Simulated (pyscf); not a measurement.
HO–AsH–OH (SMILES O[AsH]O) + SiH₂ (SMILES [SiH2]) [singlet] → HO–AsH–O–SiH: (SMILES O[AsH]O[SiH]) [singlet] + H₂ (SMILES [H][H]), a four-centre exchange (singlet surface; H–O, H–Si broken, O–Si, H–H formed). Structures and frequencies: ωB97X-D3(BJ)/def2-SVP in PySCF. Energies in kcal/mol from the separated reactants.

Small-basis levels: PySCF, no dispersion term, spherical d functions. Cost: rough CPU time at the saddle relative to B3LYP/6-31G*+LANL2DZ, from one job on a shared machine.

```csv
level,barrier,reaction energy,cost
HF/STO-3G,26.3,-26.1,0.08
HF/6-31G*+LANL2DZ,24.1,-22.7,0.1
SVWN5/6-31G*+LANL2DZ,-15.4,-33.4,1
BP86/6-31G*+LANL2DZ,-1.5,-31.0,2
PBE/6-31G*+LANL2DZ,?,-31.2,2
B3LYP/3-21G,?,-39.6,0.9
B3LYP/6-311+G**+LANL2DZ,5.8,-24.9,2
ωB97M-D3(BJ)/def2-TZVP,?,-27.9,–
```

Complete the blanks.


- PBE/6-31G*+LANL2DZ, barrier: -3.5
- B3LYP/3-21G, barrier: -5.2
- ωB97M-D3(BJ)/def2-TZVP, barrier: 2.7

Against the last row the barrier runs from -18.1 (SVWN5/6-31G*+LANL2DZ) to +23.5 kcal/mol (HF/STO-3G). At SVWN5/6-31G*+LANL2DZ, BP86/6-31G*+LANL2DZ, PBE/6-31G*+LANL2DZ, B3LYP/3-21G this geometry lies under one side, so the entry may be no barrier of that level: it is a single point on another level's saddle. ωB97M-D3(BJ)/def2-TZVP has limits of its own. On the reactant side the descent ends in an adduct with a O–Si contact, 20.8 kcal/mol under the separated species and 21.6 kcal/mol under the saddle at ωB97X-D3(BJ)/def2-TZVP. What is counted as formed (O–Si) is already present as a longer contact in the reactant adduct; forming that adduct is a step of its own. At the saddle there is also a short H–Si contact that neither side keeps. The same reactants have a lower exit, to HO–SiH₂–AsH–OH (barrier -12.8 kcal/mol at ωB97M-D3(BJ)/def2-TZVP, against +2.7 kcal/mol here). This is the saddle that the search found; another between the same sides may lie lower. In the def2 sets elements up to Kr have no core potential.
